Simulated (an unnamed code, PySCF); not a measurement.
Gas-phase reaction (SMILES): c1cc[nH]c1 [1H-pyrrole] + 4 C (CH4) + N (NH3) -> 2 C=C (C2H4) + CC (C2H6) [ethane] + 2 CN (CH5N); bond separation energy.

Structures are relaxed separately at B3LYP-D3(BJ)/def2-TZVP in the unnamed code. Cores are frozen in the correlated levels unless marked. Spin-orbit coupling is left out. No relativistic terms. Basis-set limits of correlation are two-point, X^-3; Hartree-Fock from the larger set. The bracket is a focal-point correction in the basis named. Thermal terms are rigid-rotor harmonic-oscillator values from B3LYP-D3(BJ) frequencies (PySCF) at 298.15 K and 1 atm. 1 Eh = 627.5095 kcal/mol.

```tsv
species	E, RI-MP2/CBS(cc-pVTZ,cc-pVQZ)+[CCSD(T)-MP2]/cc-pVTZ (unnamed code) (Eh)	E, PBE/def2-TZVPD (unnamed code) (Eh)	H - E (Eh)	G - E (Eh)
c1cc[nH]c1	-209.90011	-209.98411	0.08723	0.05656
C (CH4)	-40.46125	-40.46301	0.04840	0.02728
C=C (C2H4)	-78.47961	-78.50050	0.05494	0.03009
CC (C2H6)	-79.71807	-79.73096	0.07887	0.05302
CN (CH5N)	-95.75026	-95.76633	0.06816	0.04085
N (NH3)	-56.50668	-56.51037	0.03799	0.01614
```

Task: Work out ΔE and ΔH, ΔG, ΔS and the equilibrium constant at 298.15 K at the first level, then ΔH at the second.

Result: 
1. ΔE = [2×(-78.47961) + (-79.71807) + 2×(-95.75026)] - [(-209.90011) + 4×(-40.46125) + (-56.50668)] = 0.07398 Eh = 46.4 kcal/mol at RI-MP2/CBS(cc-pVTZ,cc-pVQZ)+[CCSD(T)-MP2]/cc-pVTZ.
2. The terms H - E add up to 0.00625 Eh, so ΔH = (0.07398 + (0.00625))×627.5095 = 50.3 kcal/mol.
3. The terms G - E add up to 0.01308 Eh, so ΔG = 54.6 kcal/mol, and ΔS = (0.00625 - (0.01308))×627509.5/298.15 = -14.4 cal/(mol K).
4. log10 K = -ΔG/(RT ln 10) = -40.0, with RT ln 10 = 1.3642 kcal/mol.
5. At PBE/def2-TZVPD the same steps give ΔE = 51.4 and ΔH = 55.3 kcal/mol, a shift of +5.0 from the first level.
6. Tabulated enthalpies of formation (c1cc[nH]c1 25.9 kcal/mol, G2/97 table; C (CH4) -17.8 kcal/mol, ATcT 1.112; C=C (C2H4) 12.6 kcal/mol, ATcT 1.112; CC (C2H6) -20.0 kcal/mol, ATcT 1.112; CN (CH5N) -5.0 kcal/mol, ATcT 1.112; N (NH3) -10.9 kcal/mol, ATcT 1.112) give ΔH = 51.4, so the errors are -1.1 and +3.9 kcal/mol; the tables hold anharmonic motion, scalar relativity, which both levels lack, and core correlation, which the frozen-core level lacks. G2/97 and CRC values are older and not checked against later work.
